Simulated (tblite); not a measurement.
Species: nitrosyl chloride, ClNO.
Atom-mapped SMILES: `[O:1]=[N:2][Cl:3]`

Calculated harmonic vibrations of the isolated species, GFN2-xTB (tblite), most abundant isotopes, no scaling. Errors from tens to a few hundred cm⁻¹ against measured bands are possible.

Problem. How many normal modes are there?

Solution. 3 atoms, non-linear: 3N − 6 = 3.

Problem. What is the point group of the computed structure, and how do the modes divide by symmetry?

Solution. Cs. The vibrations span 3 a′.

Problem. How many distinct wavenumbers does the calculation give?

Solution. 3: Cs has no degenerate species.

Problem. How many fundamentals are allowed in the infrared by symmetry?

Solution. 3 of 3: in Cs every mode is allowed. All fundamentals are allowed in the Raman spectrum.

Problem. Which of the modes above 1550 cm⁻¹ are stretches that can be named?

Solution. N=O 1712 cm⁻¹.

Problem. Zero-point energy?

Solution. Half the sum of the wavenumbers, 1402 cm⁻¹, or 4.0 kcal/mol from 3 modes; those above 1550 cm⁻¹ give 2.4 kcal/mol of it.

Problem. How are the modes spread over the spectrum?

Solution. 1 from 200 to 600 cm⁻¹; 1 from 600 to 1000 cm⁻¹; 1 from 1550 to 2000 cm⁻¹.

Problem. Give the mode at 1711.7 cm⁻¹ as a wavelength, a frequency, a period and a quantum of energy.

Solution. 5.842 μm, 51.32 THz, 19.5 fs, 212.2 meV or 20.48 kJ/mol.

The GFN2-xTB harmonic vibrations run behind this (3 atoms in its input) took 0.03 s of wall time on one thread of Arm Neoverse V1, with a peak memory of 0.17 GiB. The host was shared, so the time is rough.
